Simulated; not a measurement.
MgSiN2 (Pna2₁, No. 33): smallest direct gap on the k points sampled by level of theory

No measured value is used here.

| level (code) | value (eV) | cell (Å³/atom) |
|---|---|---|
| LDA | 4.57 | 10.62 |
| PBE | 4.58 | 10.62 |
| r²SCAN+rVV10 | [?] | 10.55 |
| B3LYP (VWN-RPA form) | 6.53 | 10.62 |
| r²SCANh | 5.93 | 10.62 |
| Hartree–Fock | [?] | 10.62 |
| G0W0@PBEsol | 6.34 | 10.62 |

Complete the blanks.


- r²SCAN+rVV10, value (eV): 5.18
- Hartree–Fock, value (eV): 13.89

At these levels the smallest gap is indirect and lower: LDA 4.13, PBE 4.15, r²SCAN+rVV10 4.75, B3LYP (VWN-RPA form) 6.08, r²SCANh 5.49, Hartree–Fock 13.36, G0W0@PBEsol 5.90 eV. Computed values are for a static lattice.  Values are at the measured cell; r²SCAN+rVV10 at the level's own relaxed cell. Cutoffs and k meshes differ between the levels. The program's density-functional and Hartree–Fock values are scalar-relativistic unless marked +SOC, with PAW data made under PBE.
